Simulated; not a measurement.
System: C₂H₃O₂ (charge -1, singlet). It need not be the lowest isomer of its formula. Whether it binds its extra electron was not tested at this geometry. 
Coordinates optimised at B3LYP-D3(BJ)/def2-TZVP:
SMILES: CC(=O)[O-]
```xyz
7

C     -0.1570     0.1438    -0.0018
O      0.1631     1.3535     0.0337
O     -1.2984    -0.3710    -0.0367
C      1.0233    -0.8811     0.0026
H      1.9941    -0.3812    -0.0103
H      0.9522    -1.5122     0.8941
H      0.9389    -1.5426    -0.8650
```
Charge -1, spin multiplicity 1.

Basis-set convergence of Hartree-Fock and MP2 correlation energies (hartree) with the program. Correlated levels leave the core frozen unless marked. No spin-orbit coupling. No relativistic terms. This anion needs diffuse functions, which these sets lack.

```tsv
basis	functions	E(HF)	E(corr, MP2)
cc-pVDZ	-	-227.24110	-0.64050
cc-pVTZ	162	?	?
```

Question: Some entries are withheld; supply them.

Answer: 
- cc-pVTZ, E(HF): -227.31869
- cc-pVTZ, E(corr, MP2): -0.80981
